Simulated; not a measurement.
One start relaxed at several levels (unnamed code in def2-TZVP; no orbitals frozen; the program runs unrestricted): [BeH]+, multiplicity 3.

```xyz
2

Be     0.4866     0.1222    -0.4762
H     -0.4866    -0.1222     0.4762
```
Charge +1, spin multiplicity 3.

CCSD(T) started from a stationary point reached with PBE0/def2-TZVP. Bonds are judged by distance (1.2 times the sum of covalent radii, 1.32 for bridging hydrogen, 1.5 where pieces are held stiffly; atoms across a flat four-ring of two O, N, S or halogen bridges, and doubly bridged s-block atoms, are not joined).

The multiplicity alone is fixed; the levels may sit in different spatial states.

| level | first stationary point | lowering from it (kcal/mol) | final structure | point group | lowest mode (cm⁻¹) | rough cost (core-s, shared machine) |
|---|---|---|---|---|---|---|
| PBE | minimum | 0.0 | complex of Be + H (closest contact Be···H 2.5 Å, total charge +1) | C∞v | 386 | 7 |
| r2SCAN | minimum | 0.0 | complex of Be + H (closest contact Be···H 2.4 Å, total charge +1) | C∞v | 402 | 10 |
| B3LYP (VWN5) | minimum | 0.0 | complex of Be + H (closest contact Be···H 2.6 Å, total charge +1) | C∞v | 312 | 7 |
| PBE0 | minimum | 0.0 | complex of Be + H (closest contact Be···H 2.5 Å, total charge +1) | C∞v | 353 | 7 |
| CCSD(T) | minimum of the loosely bound pieces | 0.0 | ? | C∞v | ? | 20 (from a pre-relaxed start) |

### Question
Estimate the withheld CCSD(T) entries.

### Answer

- CCSD(T), final structure: complex of Be + H (closest contact Be···H 3.2 Å, total charge +1)
- CCSD(T), lowest mode (cm⁻¹): 111

Which piece holds the charge and spin is not read from the run.
PBE: At this level the state lies 64.0 kcal/mol above the end found at multiplicity 1.
PBE, r2SCAN, B3LYP (VWN5), PBE0: At the end point <S²> = 2.00.
r2SCAN: At this level the state lies 64.3 kcal/mol above the end found at multiplicity 1.
B3LYP (VWN5): At this level the state lies 69.3 kcal/mol above the end found at multiplicity 1.
PBE0: At this level the state lies 64.9 kcal/mol above the end found at multiplicity 1.
CCSD(T): At this level the state lies 68.1 kcal/mol above the end found at multiplicity 1.
CCSD(T): At the end point <S²> of the reference = 2.00.
CCSD(T): Distances between the pieces and their soft modes are only loosely converged.
